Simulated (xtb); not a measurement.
xtb input:

```bash
xtb mol.xyz --gfn 1 --sp --chrg -1 --uhf 1
```
mol.xyz:
```
3

N     -1.17990933    -0.14325443    -0.00489813
N     -0.09167394     0.33877156     0.01039406
O      1.11263537    -0.17107749    -0.00480894
```

Problem. Predict the final energy.

Solution. -11.15113 Eh (GFN1-xTB).
